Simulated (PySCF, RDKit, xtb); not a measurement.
# BP2H3: from the formula to a structure, part 2 of 4

Task: start from the formula BP2H3, draw up candidate structures, narrow them down in stages, and characterise the one that lies lowest at 298.15 K.

xtb, the unnamed code and PySCF; isolated molecules.

## Step 5: Refinement at PBE-D3(BJ)/def2-SVP

4 candidates are relaxed at PBE-D3(BJ)/def2-SVP (chosen among the lowest in one piece). The first, c791:

File job.py:

```python
from pyscf import gto, dft
from pyscf.geomopt.geometric_solver import kernel as optimise

mol = gto.M(
    atom=[
    ('B', (0.675184, -0.311180, -0.415423)),
    ('P', (1.264682, -0.909432, 1.118535)),
    ('P', (-0.014766, 0.828457, 0.994148)),
    ('H', (0.690361, 1.751362, 1.760704)),
    ('H', (-0.995285, 0.520213, 1.931514)),
    ('H', (0.487533, -0.210180, -1.550749)),
],
    charge=0,
    basis='def2-svp',
    max_memory=3720,
    verbose=3,
)

ks = dft.RKS(mol, xc='pbe')
ks = ks.density_fit(auxbasis='def2-universal-jkfit')
ks.conv_tol = 1e-09
ks.max_cycle = 100
ks.grids.level = 3
ks.disp = 'd3bj'
converged, mol_eq = optimise(ks, maxsteps=120, convergence_set='GAU')
print('converged:', converged)
print(mol_eq.tostring())

ks.reset(mol_eq)
mol = mol_eq
ks.kernel()
if not ks.converged:
    ks = ks.newton().run(ks.mo_coeff, ks.mo_occ)
energy = ks.e_tot
print('E = %.10f Eh' % energy)
```

On the command line:

```
$ OMP_NUM_THREADS=2 python job.py
```

Output:

```text
#|     Arguments passed to driver run_optimizer():      |#
convergence_set           GAU
maxiter                   120
----------------------------------------------------------
Custom engine selected.
Bonds will be generated from interatomic distances less than 1.20 times sum of covalent radii
18 internal coordinates being used (instead of 18 Cartesians)
Internal coordinate system (atoms numbered from 1):
Distance 1-2
Distance 1-3
Distance 1-6
Distance 2-3
Distance 3-4
Distance 3-5
Angle 2-1-6
Angle 3-1-6
Angle 1-2-3
Angle 1-3-2
Angle 1-3-4
Angle 1-3-5
Angle 2-3-4
Angle 2-3-5
Out-of-Plane 1-2-3-6
Out-of-Plane 3-4-5-1
Dihedral 6-1-2-3
Dihedral 2-1-3-4
Dihedral 2-1-3-5
Dihedral 6-1-3-2
Dihedral 6-1-3-4
Dihedral 6-1-3-5
Dihedral 1-2-3-4
Dihedral 1-2-3-5
Translation-X 1-6
Translation-Y 1-6
Translation-Z 1-6
Rotation-A 1-6
Rotation-B 1-6
Rotation-C 1-6
> ===== Optimization Info: ====
> Job type: Energy minimization
> Maximum number of optimization cycles: 120
> Initial / maximum trust radius (Angstrom): 0.100 / 0.300
> Convergence Criteria:
> Will converge when all 5 criteria are reached:
>  |Delta-E| < 1.00e-06
>  RMS-Grad  < 3.00e-04
>  Max-Grad  < 4.50e-04
>  RMS-Disp  < 1.20e-03
>  Max-Disp  < 1.80e-03
> === End Optimization Info ===

Geometry optimization cycle 1
Cartesian coordinates (Angstrom)
 Atom        New coordinates             dX        dY        dZ
   B   0.675184  -0.311180  -0.415423    0.000000  0.000000  0.000000
   P   1.264682  -0.909432   1.118535    0.000000  0.000000  0.000000
   P  -0.014766   0.828457   0.994148    0.000000  0.000000  0.000000
   H   0.690361   1.751362   1.760704    0.000000  0.000000  0.000000
   H  -0.995285   0.520213   1.931514    0.000000  0.000000  0.000000
   H   0.487533  -0.210180  -1.550749    0.000000  0.000000  0.000000

WARN: Mole.unit (angstrom) is changed to Bohr

converged SCF energy = -708.726754187125
--------------- DFRKS_Scanner gradients ---------------
         x                y                z
0 B    -0.0024578277     0.0017676381    -0.0120962905
1 P    -0.0142011412     0.0189468329    -0.0033989565
2 P     0.0027016715    -0.0038666917     0.0011509890
3 H    -0.0081144520    -0.0172957560    -0.0038504889
4 H     0.0184680338     0.0019725159    -0.0066487044
5 H     0.0036037347    -0.0015298352     0.0248324772
----------------------------------------------
cycle 1: E = -708.726754187  dE = -708.727  norm(grad) = 0.0463921
Step    0 : Gradient = 1.894e-02/2.514e-02 (rms/max) Energy = -708.7267541871
Hessian Eigenvalues: 2.32941e-02 3.48880e-02 3.56629e-02 ... 2.27203e-01 2.82513e-01 2.92290e-01

Geometry optimization cycle 2
Cartesian coordinates (Angstrom)
 Atom        New coordinates             dX        dY        dZ
   B   0.679510  -0.313613  -0.389343    0.004326 -0.002433  0.026080
   P   1.312218  -0.974126   1.116891    0.047536 -0.064694 -0.001644
   P   0.008437   0.808225   1.075112    0.023203 -0.020232  0.080964
   H   0.763143   1.850131   1.705303    0.072782  0.098769 -0.055401
   H  -1.118280   0.477250   1.895547   -0.122995 -0.042963 -0.035967
   H   0.462681  -0.178290  -1.564084   -0.024852  0.031890 -0.013335
converged SCF energy = -708.732357677561
--------------- DFRKS_Scanner gradients ---------------
         x                y                z
0 B     0.0050437961    -0.0063186118     0.0039994886
1 P    -0.0033877796     0.0041636411    -0.0032758371
2 P    -0.0068197757     0.0096210272     0.0022786708
3 H     0.0076877321    -0.0011565851    -0.0025561204
4 H    -0.0014928985    -0.0078889197    -0.0016120146
5 H    -0.0010410801     0.0015827707     0.0011514393
----------------------------------------------
cycle 2: E = -708.732357678  dE = -0.00560349  norm(grad) = 0.0201027
Step    1 : Displace = 9.386e-02/1.351e-01 (rms/max) Trust = 1.000e-01 (=) Grad = 8.207e-03/1.201e-02 (rms/max) E (change) = -708.7323576776 (-5.603e-03) Quality = 0.844
Hessian Eigenvalues: 2.32941e-02 3.45752e-02 3.56657e-02 ... 2.47265e-01 2.79894e-01 2.98968e-01

Geometry optimization cycle 3
Cartesian coordinates (Angstrom)
 Atom        New coordinates             dX        dY        dZ
   B   0.686772  -0.326444  -0.408770    0.007262 -0.012830 -0.019427
   P   1.335495  -1.008696   1.094744    0.023278 -0.034570 -0.022148
   P   0.023730   0.786910   1.069975    0.015293 -0.021314 -0.005138
   H   0.695854   1.861425   1.749848   -0.067289  0.011295  0.044545
   H  -1.103383   0.549273   1.931375    0.014897  0.072022  0.035829
   H   0.469821  -0.193004  -1.596741    0.007140 -0.014714 -0.032656
converged SCF energy = -708.734013639693
--------------- DFRKS_Scanner gradients ---------------
         x                y                z
0 B     0.0053062246    -0.0065667204     0.0049818863
1 P     0.0018633332    -0.0027568135    -0.0014065309
2 P    -0.0063493736     0.0079317455    -0.0058215850
3 H     0.0022901955     0.0010371511     0.0031670018
4 H    -0.0012740536    -0.0015513661     0.0035550822
5 H    -0.0018471586     0.0019116446    -0.0044893877
----------------------------------------------
cycle 3: E = -708.73401364  dE = -0.00165596  norm(grad) = 0.0175073
Step    2 : Displace = 5.507e-02/8.175e-02 (rms/max) Trust = 1.414e-01 (+) Grad = 7.147e-03/1.171e-02 (rms/max) E (change) = -708.7340136397 (-1.656e-03) Quality = 0.995
Hessian Eigenvalues: 2.32941e-02 2.93246e-02 3.56638e-02 ... 2.33547e-01 2.82660e-01 2.91967e-01

Geometry optimization cycle 4
Cartesian coordinates (Angstrom)
 Atom        New coordinates             dX        dY        dZ
   B   0.681782  -0.319400  -0.406172   -0.004990  0.007044  0.002598
   P   1.344062  -1.020679   1.091466    0.008567 -0.011983 -0.003278
   P   0.038808   0.768878   1.087044    0.015078 -0.018033  0.017070
   H   0.685618   1.867611   1.738601   -0.010237  0.006185 -0.011248
   H  -1.107591   0.560240   1.919232   -0.004208  0.010967 -0.012143
   H   0.466443  -0.187567  -1.588629   -0.003378  0.005436  0.008112
converged SCF energy = -708.734823976162
--------------- DFRKS_Scanner gradients ---------------
         x                y                z
0 B     0.0044128817    -0.0059291503     0.0008417800
1 P     0.0025565288    -0.0035304361    -0.0002193254
2 P    -0.0068989874     0.0090711045    -0.0029239124
3 H     0.0009108075    -0.0005426560     0.0020416122
4 H     0.0004872394    -0.0008367801     0.0020943662
5 H    -0.0014814179     0.0017754226    -0.0018500473
----------------------------------------------
cycle 4: E = -708.734823976  dE = -0.000810336  norm(grad) = 0.0152381
Step    3 : Displace = 1.739e-02/2.891e-02 (rms/max) Trust = 2.000e-01 (+) Grad = 6.221e-03/1.177e-02 (rms/max) E (change) = -708.7348239762 (-8.103e-04) Quality = 1.829
Hessian Eigenvalues: 5.30290e-03 2.32941e-02 3.56627e-02 ... 2.56799e-01 2.83574e-01 3.66795e-01

Geometry optimization cycle 5
Cartesian coordinates (Angstrom)
 Atom        New coordinates             dX        dY        dZ
   B   0.644889  -0.265986  -0.378790   -0.036893  0.053414  0.027383
   P   1.399350  -1.100011   1.058938    0.055288 -0.079332 -0.032528
   P   0.151857   0.630141   1.192702    0.113049 -0.138736  0.105658
   H   0.570321   1.886969   1.678577   -0.115297  0.019358 -0.060023
   H  -1.098330   0.672878   1.845196    0.009261  0.112638 -0.074036
   H   0.448308  -0.158604  -1.545717   -0.018134  0.028964  0.042912
converged SCF energy = -708.734787251588
--------------- DFRKS_Scanner gradients ---------------
         x                y                z
0 B    -0.0027875296     0.0023043435    -0.0101498684
1 P     0.0004316814     0.0001304787     0.0043888062
2 P     0.0034019702    -0.0048707493    -0.0010203044
3 H    -0.0117138948    -0.0073812961     0.0006038998
4 H     0.0105608921     0.0088614676    -0.0017258636
5 H     0.0001081234     0.0009558930     0.0078955472
----------------------------------------------
cycle 5: E = -708.734787252  dE = 3.67246e-05  norm(grad) = 0.0249052
Step    4 : Displace = 1.272e-01/2.061e-01 (rms/max) Trust = 2.828e-01 (+) Grad = 1.017e-02/1.389e-02 (rms/max) E (change) = -708.7347872516 (+3.672e-05) Quality = -0.014
Hessian Eigenvalues: 1.29039e-02 2.32941e-02 3.56628e-02 ... 2.60219e-01 2.85396e-01 3.90857e-01

Geometry optimization cycle 6
Cartesian coordinates (Angstrom)
 Atom        New coordinates             dX        dY        dZ
   B   0.650123  -0.272574  -0.377250    0.005235 -0.006587  0.001540
   P   1.374567  -1.064201   1.078436   -0.024784  0.035810  0.019498
   P   0.110246   0.684364   1.175131   -0.041610  0.054222 -0.017571
   H   0.662463   1.897249   1.671749    0.092142  0.010280 -0.006829
   H  -1.136362   0.587256   1.852652   -0.038033 -0.085622  0.007456
   H   0.453366  -0.165723  -1.552145    0.005058 -0.007119 -0.006429
converged SCF energy = -708.73724041385
--------------- DFRKS_Scanner gradients ---------------
         x                y                z
0 B     0.0000595311    -0.0010695505    -0.0068254447
1 P     0.0007803010    -0.0006669662     0.0025763932
2 P    -0.0027703733     0.0041214271     0.0026011376
3 H    -0.0005635444    -0.0028864879    -0.0010547972
4 H     0.0027646282    -0.0004537330    -0.0014321529
5 H    -0.0002811392     0.0009608873     0.0041266187
----------------------------------------------
cycle 6: E = -708.737240414  dE = -0.00245316  norm(grad) = 0.01116
Step    5 : Displace = 6.442e-02/9.449e-02 (rms/max) Trust = 6.360e-02 (-) Grad = 4.556e-03/6.909e-03 (rms/max) E (change) = -708.7372404138 (-2.453e-03) Quality = 0.723
Hessian Eigenvalues: 1.92286e-02 2.32941e-02 3.56622e-02 ... 2.56012e-01 2.85331e-01 3.43976e-01

Geometry optimization cycle 7
Cartesian coordinates (Angstrom)
 Atom        New coordinates             dX        dY        dZ
   B   0.648245  -0.269646  -0.375287   -0.001879  0.002928  0.001963
   P   1.377430  -1.069668   1.071503    0.002863 -0.005467 -0.006933
   P   0.114759   0.679091   1.180464    0.004512 -0.005273  0.005332
   H   0.658155   1.903226   1.674273   -0.004307  0.005977  0.002524
   H  -1.139954   0.593674   1.855744   -0.003591  0.006418  0.003093
   H   0.456526  -0.170668  -1.557393    0.003160 -0.004946 -0.005248
converged SCF energy = -708.737391741059
--------------- DFRKS_Scanner gradients ---------------
         x                y                z
0 B     0.0006319440    -0.0012900224    -0.0029586386
1 P     0.0005766633    -0.0006044454     0.0011954316
2 P    -0.0014121368     0.0020384016     0.0008080685
3 H    -0.0003543414    -0.0009894260    -0.0001715089
4 H     0.0010159252     0.0000105217    -0.0003245109
5 H    -0.0004655480     0.0008398494     0.0014435264
----------------------------------------------
cycle 7: E = -708.737391741  dE = -0.000151327  norm(grad) = 0.00500235
Step    6 : Displace = 7.792e-03/9.066e-03 (rms/max) Trust = 6.360e-02 (=) Grad = 2.042e-03/3.289e-03 (rms/max) E (change) = -708.7373917411 (-1.513e-04) Quality = 1.440
Hessian Eigenvalues: 1.39347e-02 2.32941e-02 3.56593e-02 ... 2.53291e-01 2.83525e-01 2.99444e-01

Geometry optimization cycle 8
Cartesian coordinates (Angstrom)
 Atom        New coordinates             dX        dY        dZ
   B   0.642120  -0.260594  -0.370031   -0.006125  0.009052  0.005255
   P   1.379241  -1.073959   1.064248    0.001811 -0.004291 -0.007255
   P   0.122112   0.670801   1.190880    0.007353 -0.008290  0.010416
   H   0.656700   1.908432   1.670871   -0.001455  0.005206 -0.003402
   H  -1.144227   0.597024   1.853349   -0.004273  0.003349 -0.002395
   H   0.460590  -0.176489  -1.558458    0.004064 -0.005821 -0.001065
converged SCF energy = -708.737461683966
--------------- DFRKS_Scanner gradients ---------------
         x                y                z
0 B     0.0004166986    -0.0004804508     0.0005553746
1 P    -0.0003245826     0.0004397167    -0.0000359381
2 P     0.0004554711    -0.0006926041    -0.0004897324
3 H    -0.0000185773     0.0002732759     0.0001097005
4 H    -0.0002379890     0.0001013029     0.0001397880
5 H    -0.0002934471     0.0003626542    -0.0002858192
----------------------------------------------
cycle 8: E = -708.737461684  dE = -6.99429e-05  norm(grad) = 0.00155329
Step    7 : Displace = 9.822e-03/1.486e-02 (rms/max) Trust = 8.994e-02 (+) Grad = 6.341e-04/9.628e-04 (rms/max) E (change) = -708.7374616840 (-6.994e-05) Quality = 1.040
Hessian Eigenvalues: 1.37226e-02 2.32942e-02 3.56615e-02 ... 2.55072e-01 2.84655e-01 3.24027e-01

Geometry optimization cycle 9
Cartesian coordinates (Angstrom)
 Atom        New coordinates             dX        dY        dZ
   B   0.640934  -0.259171  -0.369945   -0.001186  0.001422  0.000086
   P   1.379060  -1.074045   1.063164   -0.000181 -0.000085 -0.001084
   P   0.122018   0.671203   1.192091   -0.000094  0.000402  0.001211
   H   0.657300   1.908631   1.671137    0.000600  0.000199  0.000265
   H  -1.144481   0.596945   1.853689   -0.000254 -0.000078  0.000340
   H   0.461957  -0.178656  -1.558743    0.001367 -0.002167 -0.000284
converged SCF energy = -708.737465739024
--------------- DFRKS_Scanner gradients ---------------
         x                y                z
0 B     0.0002547289    -0.0002970116     0.0003237114
1 P    -0.0002120951     0.0002862143    -0.0000712574
2 P     0.0002778526    -0.0004069723    -0.0001726351
3 H     0.0000184737     0.0001932895     0.0000424548
4 H    -0.0001827470     0.0000373622     0.0000665539
5 H    -0.0001582700     0.0001909197    -0.0001952303
----------------------------------------------
cycle 9: E = -708.737465739  dE = -4.05506e-06  norm(grad) = 0.000916976
Step    8 : Displace = 1.492e-03/2.428e-03 (rms/max) Trust = 1.272e-01 (+) Grad = 3.744e-04/5.221e-04 (rms/max) E (change) = -708.7374657390 (-4.055e-06) Quality = 1.472
Hessian Eigenvalues: 1.43080e-02 2.32933e-02 3.56574e-02 ... 2.46942e-01 2.72962e-01 2.85932e-01

Geometry optimization cycle 10
Cartesian coordinates (Angstrom)
 Atom        New coordinates             dX        dY        dZ
   B   0.639770  -0.257969  -0.370008   -0.001164  0.001203 -0.000063
   P   1.378664  -1.074083   1.062345   -0.000396 -0.000038 -0.000819
   P   0.121551   0.672089   1.192586   -0.000467  0.000886  0.000495
   H   0.657905   1.908403   1.671854    0.000606 -0.000228  0.000717
   H  -1.144190   0.597078   1.854493    0.000291  0.000133  0.000804
   H   0.463427  -0.181157  -1.558956    0.001470 -0.002501 -0.000213
converged SCF energy = -708.737467472012
--------------- DFRKS_Scanner gradients ---------------
         x                y                z
0 B     0.0000392215    -0.0000549735    -0.0000208413
1 P    -0.0000115946     0.0000201072    -0.0000403511
2 P    -0.0000039117     0.0000162180     0.0000988808
3 H     0.0000038321     0.0000162003    -0.0000230200
4 H    -0.0000201825    -0.0000082238    -0.0000203588
5 H    -0.0000091935     0.0000144436    -0.0000006499
----------------------------------------------
cycle 10: E = -708.737467472  dE = -1.73299e-06  norm(grad) = 0.000138591
Step    9 : Displace = 1.543e-03/2.661e-03 (rms/max) Trust = 1.799e-01 (+) Grad = 5.658e-05/1.003e-04 (rms/max) E (change) = -708.7374674720 (-1.733e-06) Quality = 1.029
Hessian Eigenvalues: 1.43630e-02 2.32935e-02 3.56618e-02 ... 2.42439e-01 2.71381e-01 2.87254e-01

Geometry optimization cycle 11
Cartesian coordinates (Angstrom)
 Atom        New coordinates             dX        dY        dZ
   B   0.639675  -0.258018  -0.369982   -0.000095 -0.000049  0.000026
   P   1.378473  -1.074109   1.062495   -0.000191 -0.000026  0.000149
   P   0.121483   0.672239   1.192389   -0.000068  0.000150 -0.000197
   H   0.658056   1.908264   1.672059    0.000151 -0.000140  0.000205
   H  -1.143975   0.597256   1.854766    0.000215  0.000178  0.000274
   H   0.463547  -0.181543  -1.558957    0.000120 -0.000386 -0.000001
converged SCF energy = -708.737467539918
--------------- DFRKS_Scanner gradients ---------------
         x                y                z
0 B     0.0000106098    -0.0000148626    -0.0000207029
1 P     0.0000077542    -0.0000042468    -0.0000184379
2 P    -0.0000150105     0.0000254622     0.0000537072
3 H    -0.0000061864    -0.0000025442    -0.0000149980
4 H     0.0000017850    -0.0000042090    -0.0000150499
5 H    -0.0000007935     0.0000041943     0.0000090934
----------------------------------------------
cycle 11: E = -708.73746754  dE = -6.7907e-08  norm(grad) = 7.45406e-05
Step   10 : Displace = 2.390e-04/3.184e-04 (rms/max) Trust = 2.544e-01 (+) Grad = 3.043e-05/6.130e-05 (rms/max) E (change) = -708.7374675399 (-6.791e-08) Quality = 1.525
Hessian Eigenvalues: 1.43630e-02 2.32935e-02 3.56618e-02 ... 2.42439e-01 2.71381e-01 2.87254e-01
Converged! =D

converged: True
B           0.63967479       -0.25801834       -0.36998198
P           1.37847312       -1.07410866        1.06249455
P           0.12148349        0.67223874        1.19238909
H           0.65805609        1.90826367        1.67205895
H          -1.14397477        0.59725576        1.85476625
H           0.46354716       -0.18154323       -1.55895693
converged SCF energy = -708.737467539958
E = -708.7374675400 Eh
```

Wall time 37 s (2 threads of Intel Xeon Platinum 8259CL at 2.50GHz (Skylake/Cascade Lake), shared host); peak memory 0.68 GiB.

Energy change by step (eV): 0.0000, -0.1525, -0.1975, -0.2196, -0.2186, -0.2853, -0.2895, -0.2914, -0.2915, -0.2915, -0.2915.

After the run. Bond lengths: B1–P2 1.807 Å, B1–P3 1.891 Å, P2–P3 2.156 Å, P3–H4 1.430 Å, P3–H5 1.430 Å, B1–H6 1.204 Å. Angles: B1–P2–P3 56.2°, P2–B1–P3 71.3°, B1–P3–P2 52.5°, P2–B1–H6 150.6°, P3–B1–H6 138.1°, B1–P3–H4 126.8°, B1–P3–H5 126.8°, P2–P3–H4 120.1°, P2–P3–H5 120.1°, H4–P3–H5 102.8°.

(Part 2 of 4 ends here.)
